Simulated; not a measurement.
Program: an electronic-structure code.

Input:

```yaml
crystal:
  periodic: [false, false, false]
  atoms:
    - { symbol: Al, position_ang: [0.038987, -0.068146, 2.0e-05] }
    - { symbol: H, position_ang: [-0.056219, -0.061242, 1.598653] }
    - { symbol: H, position_ang: [1.361644, 0.185523, -0.848794] }
    - { symbol: O, position_ang: [-1.346705, -0.364048, -0.939873] }
    - { symbol: H, position_ang: [-2.239407, -0.538787, -0.601506] }
basis:
  gaussian: { orbitals: def2-SVP }
hamiltonian:
  xc: lda
md:
  timestep: 0.5
  n_steps: 25
  ensemble: nvt_langevin
  temperature: 1000.0
  initial_velocities: maxwell_boltzmann
  seed: 804911
  friction: 0.01
  masses: [{ species: Al, mass: 0.0 }]
```

Command:

```bash
$ dft run input.yaml --threads 1 --pin off --max-ram 2048MiB --backend cpu --events-out ev --progress --plain --runs-dir out
```

Question: Does this input run?

Answer: The input was rejected before any iteration.

```
Error: invalid value for `md.masses[].mass`: must be finite and > 0; got 0 u
```

Run time: the LDA/def2-SVP dynamics run behind this (5 atoms in its input) lasted 0.04 s of wall time on one thread of Arm Neoverse V1. The host was shared, so the time is rough. The program was a development build.
